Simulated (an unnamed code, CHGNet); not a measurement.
Elastic constant C44 (GPa) of solids drawn from the class of elemental solids other than molecular ones, at two levels: the machine-learned potential CHGNet 0.3.0 (trained on PBE and PBE+U data), and r²SCAN (plane waves, PAW; the unnamed code).

```
solid   CHGNet 0.3.0  r²SCAN  shift (%)
------  ------------  ------  ---------
fcc Ir          93.5     277       +196
fcc Rh          84.2     197       +134
fcc Al          6.68    40.4       +505
fcc Sr          8.14    8.93       +9.7
hcp Zr          8.01    34.4       +329
fcc Pb          3.44    17.1       +397
bcc Li          10.7    11.3       +5.6
fcc Ag          20.6    45.7       +122
fcc Au          8.88    31.7       +257
fcc Pt          46.4    58.7        +27
```

The shifts run from +5.6 % to +505 %, with a median of +165 %.

Over all 10 rows r²SCAN is the larger in 10.

The unnamed code's runs of these crystals have no spin polarisation. Meta-GGA and hybrid levels favour moments, which can bear on fcc Rh, fcc Pt.

Spin–orbit coupling is left out, also for the solids with elements from indium on (fcc Ir, fcc Pb, fcc Au, fcc Pt); its size isn't shown.

Each level is taken at its own relaxed cell. The unnamed code's density-functional and Hartree–Fock values are scalar-relativistic unless marked +SOC, with PAW data made under PBE.
